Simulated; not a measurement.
Born–Oppenheimer molecular dynamics of BFH2O (5 atoms, charge 0, multiplicity 1). It starts at the highest image of a converged band. Of that band: Neighbouring images differ by up to 2.0 eV, so the band resolves the path poorly. A vibrational analysis at the climbing image gives one clearly imaginary mode, 1212i cm⁻¹: a first-order saddle point.

The calculation used an electronic-structure code, RKS PBE-D4/def2-SVP.

```yaml
ensemble: NVE (velocity Verlet)
time_step: 0.5 fs
steps_asked: 200
starting_velocities_drawn_for: 300 K
seed: 10439
```

First frame:

```xyz
5
Properties=species:S:1:pos:R:3
B 0.136 0.053 -0.440
O 0.639 0.260 1.103
H 0.218 -0.380 1.738
H 1.369 -0.206 0.374
F -1.177 -0.008 -0.443
```

Question: What does the run give?

Answer: The run went to its last step.

```yaml
steps_done: 200
time_covered: 100 fs
mean_temperature_over_the_second_half: 919 K
spread_of_the_potential_energy_over_the_second_half: 8.4 meV per atom
mean_potential_energy_of_the_second_half_above_the_start: -48.0 meV per atom
```

The conserved energy stayed within 0.22 meV per atom of its start (net change 0.12 meV per atom), so the integration is sound. The system heated up, since it started high on the potential surface and ran downhill. A run of 0.1 ps of so small a system gives no equilibrium averages. The orbitals stay closed-shell, which can raise the energy where a bond breaks towards radicals; this wasn't checked here.

Question: What happens to the structure?

Answer: The step under study would form O2–H4 and break B1–O2, B1–H4. These pairs go: O2–H4 1.13 → 1.02 Å, B1–O2 1.64 → 4.13 Å, B1–H4 1.50 → 3.73 Å. In the last frame they stand as after the step (other bonds may differ from the relaxed reactants and products). It ends as BF + H2O. Pairs count as bonded within 1.25 times the sum of covalent radii (0.12 Å more for H–H). This is one draw of velocities; another would differ in detail.

Question: How do temperature and energy run in time?

Answer: 
| time (fs) | T (K) | potential energy less start (eV) | conserved less start (meV/atom) |
| --- | --- | --- | --- |
| 0.0 | 300 | 0.000 | 0.00 |
| 3.0 | 214 | 0.034 | 0.11 |
| 6.0 | 296 | 0.002 | 0.05 |
| 9.0 | 408 | -0.041 | 0.07 |
| 12.0 | 663 | -0.141 | 0.05 |
| 15.0 | 887 | -0.227 | 0.13 |
| 18.0 | 1132 | -0.323 | -0.07 |
| 21.0 | 1152 | -0.330 | 0.06 |
| 24.0 | 1193 | -0.346 | 0.13 |
| 27.0 | 1221 | -0.357 | -0.08 |
| 30.0 | 1130 | -0.322 | 0.08 |
| 33.0 | 1123 | -0.318 | 0.15 |
| 36.0 | 1179 | -0.341 | -0.10 |
| 39.0 | 1079 | -0.302 | 0.07 |
| 42.0 | 1050 | -0.290 | 0.18 |
| 45.0 | 1130 | -0.322 | -0.09 |
| 48.0 | 1043 | -0.288 | 0.05 |
| 51.0 | 982 | -0.263 | 0.20 |
| 54.0 | 1069 | -0.298 | -0.07 |
| 57.0 | 1026 | -0.282 | 0.03 |
| 60.0 | 973 | -0.260 | 0.20 |
| 63.0 | 1041 | -0.288 | -0.05 |
| 66.0 | 996 | -0.270 | 0.01 |
| 69.0 | 936 | -0.245 | 0.20 |
| 72.0 | 991 | -0.268 | -0.04 |
| 75.0 | 940 | -0.248 | 0.00 |
| 78.0 | 870 | -0.220 | 0.20 |
| 81.0 | 927 | -0.243 | -0.02 |
| 84.0 | 888 | -0.228 | -0.01 |
| 87.0 | 793 | -0.190 | 0.18 |
| 90.0 | 817 | -0.200 | 0.00 |
| 93.0 | 797 | -0.193 | -0.01 |
| 96.0 | 720 | -0.162 | 0.17 |
| 99.0 | 735 | -0.168 | 0.02 |

Run time: 70 s on 1 thread of Intel(R) Xeon(R) Platinum 8559C (Emerald Rapids), with other jobs on the host, peak memory 0.1 GiB.
